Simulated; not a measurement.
1T (CdI2-type) PdTe2, treated with PBE (PAW).

Settings: plane-wave cutoff 500 eV, scalar-relativistic PAW data made under PBE.

Computed at the level's own relaxed cell.

Problem. Estimate the equilibrium volume per atom, lattice parameter a and lattice parameter c that the calculation returns.

Solution. 
equilibrium volume per atom: 25.29 Å³/atom
lattice parameter a: 4.103 Å
lattice parameter c: 5.206 Å

Note: the cell comes from a level without a dispersion term, which matters for the spacing of layers, chains or molecules.

Spin–orbit coupling is not included.

Static lattice: no zero-point or thermal effects.

Computing time: roughly 3 core-minutes.
